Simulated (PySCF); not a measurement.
Donors bound to Ga(CH3)3. Isolated molecules, 0 K electronic values unless said otherwise. One relaxed conformer stands for each flexible species; it need not be the lowest. Strings in code marks are SMILES.

The four lowest singlet excitations (Tamm–Dancoff). These are PySCF with B3LYP-D3(BJ)/def2-TZVP // PBE0-D3(BJ)/def2-SVP values and carry that method's errors. B3LYP has the VWN-RPA correlation part, as in Gaussian. Excitations are Tamm–Dancoff values on a coarser integration grid. The basis has no diffuse functions, so Rydberg states are missing or too high.

| state | energy (eV) | wavelength (nm) | oscillator strength |
|---|---|---|---|
| S1 | 5.35 | 232 | 0.011 |
| S2 | 5.36 | 231 | 0.011 |
| S3 | 6.52 | 190 | 0.080 |
| S4 | 6.59 | 188 | 0.088 |

Task: Which member gives these states?
A) [Ga(CH3)3(H2O)]
B) `C#N`
C) `CN(C)C`
D) [Ga(CH3)3(pyridine)]

Result: A, [Ga(CH3)3(H2O)]
